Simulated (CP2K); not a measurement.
# C3H2FO− (SMILES [O-]C1=C(F)C1) at GFN1-xTB

Aim: the vertical electron affinity of C3H2FO− at GFN1-xTB, from 2 runs. 

The calculation is run with CP2K 2026.2.

3 further runs of the same task are left out: 3 set aside as unsound or not needed.

## Step 1: The molecule

C3H2FO−: 7 atoms, total charge -1, spin state singlet. As SMILES, `[O-]C1=C(F)C1`. The shape is that of a GFN2-xTB optimisation.

Bond lengths: O1–C2 1.237 Å, C2–C3 1.325 Å, C3–F4 1.405 Å, C2–C5 1.558 Å, C3–C5 1.488 Å, C5–H6 1.096 Å, C5–H7 1.098 Å. Some angles: O1–C2–C3 155.8°, O1–C2–C5 141.0°, C3–C2–C5 61.5°, C2–C3–F4 143.1°, C2–C3–C5 67.0°, F4–C3–C5 132.6°, C2–C5–C3 51.5°, C2–C5–H6 124.5°, C2–C5–H7 116.6°, C3–C5–H6 118.6°.

## Step 2: Energy and forces at GFN1-xTB

molecule.xyz

```xyz
7

O     -0.088150    -1.939680     0.917820
C     -0.179940    -0.866720     0.308840
C     -0.805360     0.110490    -0.330910
F     -1.518170     0.408720    -1.504210
C      0.544100     0.504660     0.155550
H      0.617470     1.259410     0.946190
H      1.430040     0.523130    -0.493280
```

qs.inp

```
&GLOBAL
  PROJECT_NAME qs
  RUN_TYPE ENERGY_FORCE
  PRINT_LEVEL MEDIUM
&END GLOBAL

&FORCE_EVAL
  METHOD Quickstep
  &DFT
    CHARGE -1
    # Quickstep
    &QS
      METHOD XTB
      EPS_DEFAULT 1.0E-10
      &XTB
        GFN_TYPE TBLITE
        &TBLITE
          METHOD GFN1
        &END TBLITE
        CHECK_ATOMIC_CHARGES F
      &END XTB
    &END QS
    &POISSON
      PERIODIC NONE
      POISSON_SOLVER ANALYTIC
    &END POISSON
    &SCF
      SCF_GUESS ATOMIC
      EPS_SCF 1.0E-07
      MAX_SCF 150
      ADDED_MOS 4
      &DIAGONALIZATION
        ALGORITHM STANDARD
      &END DIAGONALIZATION
      &MIXING
        METHOD DIRECT_P_MIXING
        ALPHA 0.4
      &END MIXING
    &END SCF
    &PRINT
      &MOMENTS
        PERIODIC F
        REFERENCE COM
        MAX_MOMENT 1
      &END MOMENTS
      &MO ON
        ENERGIES T
        OCCUPATION_NUMBERS T
        NDIGITS 6
        &EACH
          QS_SCF 0
        &END EACH
        ADD_LAST NUMERIC
      &END MO
      &HIRSHFELD OFF
      &END HIRSHFELD
    &END PRINT
  &END DFT
  &SUBSYS
    # box in angstrom
    &CELL
      ABC 12.9 13.2 12.5
      PERIODIC NONE
    &END CELL
    &TOPOLOGY
      COORD_FILE_NAME molecule.xyz
      COORD_FILE_FORMAT XYZ
      &CENTER_COORDINATES
      &END CENTER_COORDINATES
    &END TOPOLOGY
  &END SUBSYS
  &PRINT
    &FORCES ON
    &END FORCES
  &END PRINT
&END FORCE_EVAL
```

Started as:

```console
OMP_NUM_THREADS=1 cp2k.psmp -i qs.inp > qs.out 2>&1
```

The program printed:

```text
CP2K| version string:                                       CP2K version 2026.2
[...]
 GLOBAL| Method name                                                        CP2K
[...]
 GLOBAL| Run type                                                   ENERGY_FORCE
[...]
                             - Atoms:                                          7
[...]
                             - Spherical basis functions:                     24
[...]
 Number of electrons:                                                         28
[...]
  *** SCF run converged in    15 steps ***
[...]
  Fermi energy:                                                -0.02648090206605
[...]
 TB_DIPOLE| Moment [Debye]         -0.31008077       1.97548468      -0.95528114
 TB_DIPOLE| Derivative [a.u.]       0.00000000       0.00000000       0.00000000
[...]
 ENERGY| Total FORCE_EVAL ( QS ) energy [hartree]            -17.400861807476282
 FORCES| Atomic forces [hartree/bohr]
 FORCES|   Atom     x               y               z               |f|
 FORCES|      1  1.53276655E-03 -1.33592002E-03  9.63410706E-04   2.24993684E-03
 FORCES|      2 -3.45303603E-03 -8.05147401E-04 -7.15961753E-04   3.61722565E-03
 FORCES|      3 -7.13610373E-03  3.09819748E-05 -6.39548002E-03   9.58264582E-03
 FORCES|      4  3.68744806E-03 -7.78491814E-04  5.49539019E-03   6.66353030E-03
 FORCES|      5  6.28385346E-03  2.78734623E-03  5.59284803E-04   6.89702202E-03
 FORCES|      6 -1.08787112E-03  5.54931546E-04  3.34187808E-04   1.26613351E-03
 FORCES|      7  1.72942802E-04 -4.53700519E-04 -2.40831741E-04   5.41990130E-04
 FORCES| Sum    -7.79812413E-17  1.54336179E-16 -1.07905221E-16
 FORCES| Total atomic force                                       2.03824108E-16
[...]
```

Wall time 0.28 s (1 thread of Arm Neoverse V1, shared host).

## Step 3: Doublet [C3H2FO]2−, same level

molecule.xyz is that of step 2.

gas.inp

```
&GLOBAL
 PROJECT gas
 RUN_TYPE ENERGY_FORCE
 PRINT_LEVEL MEDIUM
&END GLOBAL
&FORCE_EVAL
 METHOD Quickstep
 &DFT
  CHARGE -2
  MULTIPLICITY 2
  SPIN_POLARIZED T
  &QS
   METHOD XTB
   EPS_DEFAULT 1.0E-10
   &XTB
    GFN_TYPE TBLITE
    &TBLITE
     METHOD GFN1
    &END TBLITE
    CHECK_ATOMIC_CHARGES F
   &END XTB
  &END QS
  &POISSON
   PERIODIC NONE
   POISSON_SOLVER ANALYTIC
  &END POISSON
  &SCF
   SCF_GUESS ATOMIC
   EPS_SCF 1.0E-07
   MAX_SCF 150
   ADDED_MOS 2
   &DIAGONALIZATION
    ALGORITHM STANDARD
   &END DIAGONALIZATION
   &MIXING
    METHOD DIRECT_P_MIXING
    ALPHA 0.4
   &END MIXING
   &SMEAR ON
    METHOD FERMI_DIRAC
    ELECTRONIC_TEMPERATURE [K] 300
   &END SMEAR
  &END SCF
  &PRINT
   &MOMENTS
    PERIODIC F
    REFERENCE COM
    MAX_MOMENT 1
   &END MOMENTS
   &MO ON
    ENERGIES T
    OCCUPATION_NUMBERS T
    NDIGITS 6
    &EACH
     QS_SCF 0
    &END EACH
    ADD_LAST NUMERIC
   &END MO
   &HIRSHFELD OFF
   &END HIRSHFELD
  &END PRINT
 &END DFT
 &SUBSYS
  &CELL
   ABC [angstrom] 12.9 13.2 12.5
   PERIODIC NONE
  &END CELL
  &TOPOLOGY
   COORD_FILE_NAME molecule.xyz
   COORD_FILE_FORMAT XYZ
   &CENTER_COORDINATES
   &END CENTER_COORDINATES
  &END TOPOLOGY
 &END SUBSYS
 &PRINT
  &FORCES ON
  &END FORCES
 &END PRINT
&END FORCE_EVAL
```

Started as:

```console
OMP_NUM_THREADS=1 cp2k.psmp gas.inp > gas.out
```

The program printed:

```text
CP2K| version string:                                       CP2K version 2026.2
[...]
 GLOBAL| Method name                                                        CP2K
[...]
 GLOBAL| Run type                                                   ENERGY_FORCE
[...]
                             - Atoms:                                          7
[...]
                             - Spherical basis functions:                     24
[...]
 Number of electrons:                                                         15
[...]
  *** SCF run converged in    18 steps ***
[...]
  Fermi energy:                                                 0.28895385772248
[...]
 TB_DIPOLE| Moment [Debye]         -2.11394737       1.15011677      -1.89050342
 TB_DIPOLE| Derivative [a.u.]       0.00000000       0.00000000       0.00000000
[...]
 ENERGY| Total FORCE_EVAL ( QS ) energy [hartree]            -17.254229445416826
 FORCES| Atomic forces [hartree/bohr]
 FORCES|   Atom     x               y               z               |f|
 FORCES|      1  7.92346786E-03 -1.05830760E-01  6.38478652E-02   1.23852658E-01
 FORCES|      2  3.40850997E-02  3.55092383E-02 -4.70666534E-02   6.81026423E-02
 FORCES|      3 -3.56057206E-02  5.87853826E-02  8.02280561E-02   1.05641041E-01
 FORCES|      4 -3.24407879E-02  6.71897626E-03 -9.58259754E-02   1.01391158E-01
 FORCES|      5  1.86869680E-02 -1.10807074E-02 -4.98454190E-03   2.22896951E-02
 FORCES|      6  1.76829083E-03  1.18482728E-02  7.66359828E-03   1.42210815E-02
 FORCES|      7  5.58268211E-03  4.04959707E-03 -3.86234886E-03   7.90463881E-03
 FORCES| Sum    -7.19910243E-17  2.56739074E-16  4.85722573E-17
 FORCES| Total atomic force                                       2.71029379E-16
[...]
```

It took 0.3 s on 1 thread of Arm Neoverse V1, shared host.

## Step 4: Summary of results

At GFN1-xTB:

| quantity | value |
| --- | --- |
| singlet C3H2FO−: total energy | -17.40086 Eh |
| singlet C3H2FO−: HOMO energy | -4.18 eV |
| singlet C3H2FO−: LUMO energy | 0.18 eV |
| singlet C3H2FO−: HOMO–LUMO gap | 4.35 eV |
| singlet C3H2FO−: largest force on an atom | 0.493 eV/Å |
| doublet [C3H2FO]2−: total energy | -17.25423 Eh |
| doublet [C3H2FO]2−: HOMO energy (highest over α and β) | 7.67 eV |
| doublet [C3H2FO]2−: LUMO energy (lowest over α and β) | 8.05 eV |
| doublet [C3H2FO]2−: largest force on an atom | 6.369 eV/Å |
| vertical electron affinity (to the doublet dianion) | -3.990 eV |

**Reading.** The dianion lies 3.99 eV (92 kcal/mol) above the anion: the electron isn't bound at this level. The HOMO (doublet [C3H2FO]2−) lies at positive energy, 7.67 eV: the electron is unbound at this level or held by a compact basis; values depend on the basis.
